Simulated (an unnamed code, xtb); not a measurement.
Relaxing a trial structure of C3HF2+

The starting geometry of this gas-phase singlet was built from a drawn formula by distance geometry and a force field; its bonds are those of `FC1(F)[C+]=C1`.

```yaml
atoms:
  - { symbol: C, position_ang: [0.7936, -0.7225, 0.3491] }
  - { symbol: C, position_ang: [1.0365, -1.8443, 1.1307] }
  - { symbol: C, position_ang: [1.4169, -1.9488, -0.0851] }
  - { symbol: F, position_ang: [1.5526, 0.3903, 0.4596] }
  - { symbol: F, position_ang: [-0.4509, -0.3944, -0.1236] }
  - { symbol: H, position_ang: [2.4812, -2.0073, -0.4083] }
```

Q: Where would you expect an optimisation with r2SCAN-D4/def2-SVP to take it?

A: A bond breaks, leaving `[CH+]=C=C(F)F`. Contacts that open: C1–C3 (1.44 → 2.60 Å).

The energy falls by 4.09 eV over 12 steps:

```tsv
step	E − E(last) (eV)
1	4.085
2	3.048
3	2.004
5	1.084
6	0.761
7	0.524
8	0.247
10	0.004
11	0.000
12	0.000
```

Final geometry (Å):

```xyz
6

C     0.5372   -0.2518    0.4399
C     1.3237   -1.3462    0.1530
C     2.0222   -2.3175   -0.1023
F     0.9952    0.7825    0.9910
F    -0.6911   -0.2140    0.1695
H     2.6428   -3.1800   -0.3289
```

From the same start GFN2-xTB reaches the same bonding as this run.

No frequencies were run, so the end isn't proven a minimum. Run with the unnamed code, 14 s on 2 threads of Arm Neoverse V1, with other jobs on the host.
